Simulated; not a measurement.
Job for the program: R-CCSD(T)/aug-cc-pVDZ on CH4 (SMILES C) with ghost functions.

Input:
```yaml
crystal:
  periodic: [false, false, false]
  atoms:
    - {symbol: C, position_ang: [0.01762363, 0.15924781, 0.17468270]}
    - {symbol: H, position_ang: [0.11246673, 0.26709414, -0.90488551]}
    - {symbol: H, position_ang: [-0.89601535, -0.38639794, 0.40612942]}
    - {symbol: H, position_ang: [0.87463858, -0.38907786, 0.56258783]}
    - {symbol: H, position_ang: [-0.02230556, 1.14428219, 0.63701222]}
basis:
  gaussian:
    orbitals: aug-cc-pVDZ
    ghost_atoms:
      - {symbol: C, position_ang: [0.41822768, -1.29513750, 3.82847301]}
      - {symbol: C, position_ang: [0.48756521, 0.22384982, 3.96027217]}
      - {symbol: C, position_ang: [-0.89035242, 0.88010576, 3.94891877]}
      - {symbol: H, position_ang: [1.41302508, -1.74486521, 3.83521600]}
      - {symbol: H, position_ang: [-0.15180665, -1.73423993, 4.65110200]}
      - {symbol: H, position_ang: [-0.07255010, -1.58470716, 2.89640805]}
      - {symbol: H, position_ang: [1.09145750, 0.63233485, 3.14516759]}
      - {symbol: H, position_ang: [1.00843263, 0.48589028, 4.88606634]}
      - {symbol: H, position_ang: [-0.81918763, 1.96558257, 4.04165850]}
      - {symbol: H, position_ang: [-1.42113932, 0.65870204, 3.02011425]}
      - {symbol: H, position_ang: [-1.50538299, 0.51446837, 4.77506803]}
magnetization: {spin_polarized: false}
correlation: {method: ccsd_t, electrons: outside_noble_gas}
scf: {lower_state_search: off}
```

Problem. Predict the final total energy.

Solution. -40.3962 hartree (reference determinant -40.1999, T1 diagnostic 0.007).

Problem. How many basis functions does it have, and what does it roughly cost on one machine?

Solution. 200 functions; very roughly 3.0 core-minutes.
